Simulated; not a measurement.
A run for the program: R-r2SCAN/def2-TZVPPD on H2S (SMILES S) with ghost functions, monomers drawn apart or pushed together. Files ending in .json are basis or fitting sets from the Basis Set Exchange.

Input:
```yaml
crystal:
  periodic: [false, false, false]
  atoms:
    - {symbol: S, position_ang: [0.08035804, 1.49548586, -0.19620550]}
    - {symbol: H, position_ang: [1.29801576, 0.93039521, -0.21268552]}
    - {symbol: H, position_ang: [-0.53190062, 0.32486186, -0.43573455]}
basis:
  gaussian:
    orbitals: def2-TZVPPD.json
    ghost_atoms:
      - {symbol: C, position_ang: [0.15074601, 0.24414834, 2.91258147]}
      - {symbol: O, position_ang: [0.23818110, -0.41682561, 4.16839347]}
      - {symbol: H, position_ang: [-0.86571828, 0.58473352, 2.68995641]}
      - {symbol: H, position_ang: [0.44075769, -0.48033468, 2.15335098]}
      - {symbol: H, position_ang: [0.82846009, 1.10140730, 2.84423365]}
      - {symbol: H, position_ang: [-0.01474648, 0.20228111, 4.86002215]}
hamiltonian:
  xc: {name: r2SCAN}
scf: {lower_state_search: off}
```

Program output:

```
WARN dft: RAYON_NUM_THREADS=1 ignored (pool sized by the plan → 1); use --threads N
Functional definition: r2SCAN
these checks for a lower state are left out or cut short: stability, starts, cluster_reference, orbital_swaps, neighbouring_geometries, increment
integrals: 0.13 GiB planned
982 factors; their error is unknown
mean field: 0.96 GiB planned
mean field evaluation 1: about -10866.9777 eV, gradient 1.5e1 eV
mean field evaluation 2: about -10867.1155 eV, gradient 1.5e1 eV
mean field evaluation 4: about -10867.5647 eV, gradient 6.7e-1 eV
mean field evaluation 8: about -10867.5518 eV, gradient 1.5e-3 eV
mean field -10867.55184306 eV, -399.3751639411 hartree, gradient 5.6e-6 eV, S^2 0.000000; 0 other end points of the search recorded, 0 dependent functions left out
reference -10867.55186276 eV, -399.3751646653 hartree; 9, 9 occupied and 221, 221 virtual orbitals, 982 factors
Total energy: -10867.55186276 eV, -399.3751646653 hartree
Checks for a lower state left out: stability, starts, cluster_reference, orbital_swaps, neighbouring_geometries, increment
```

Self-consistency was reached.

Cost: very roughly 1.7 core-seconds.
